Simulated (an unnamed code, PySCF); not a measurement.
Molecule: acetone, C₃H₆O, net charge 0, singlet state. 
Structure (B3LYP-D3(BJ)/def2-TZVP (unnamed code) minimum search):
SMILES: CC(=O)C
```xyz
10

O      0.0064     0.0008     1.3943
C      0.0009     0.0001     0.1856
C     -0.0052     1.2854    -0.6124
C     -0.0004    -1.2861    -0.6109
H      0.0027     2.1413     0.0581
H     -0.0022    -2.1412     0.0607
H     -0.8899     1.3263    -1.2530
H      0.8653     1.3241    -1.2721
H      0.8783    -1.3278    -1.2596
H     -0.8769    -1.3256    -1.2626
```

Quantity: vertical ionisation energy (to the doublet state of charge +1; each state is the SCF solution reached for its spin), in eV. Cores are frozen in the correlated levels unless marked. Open shells are spin-unrestricted. Spin-orbit coupling is left out. No relativistic terms. 

```csv
level,program,vertical ionisation energy (eV)
RI-HF/aug-cc-pVTZ,unnamed code,8.33
SVWN5/def2-TZVPD,unnamed code,9.70
PBE/def2-TZVPD,unnamed code,9.46
B2PLYP/def2-TZVPD,unnamed code,9.71
MP2/aug-cc-pVDZ,unnamed code,10.08
CCSD/aug-cc-pVDZ,unnamed code,9.58
```

For comparison, minus the highest occupied orbital energy (PySCF): 5.94 eV at r2SCAN/def2-TZVPD, 11.27 eV at HF/def2-TZVPD, 6.37 eV at TPSSh/def2-TZVPD.
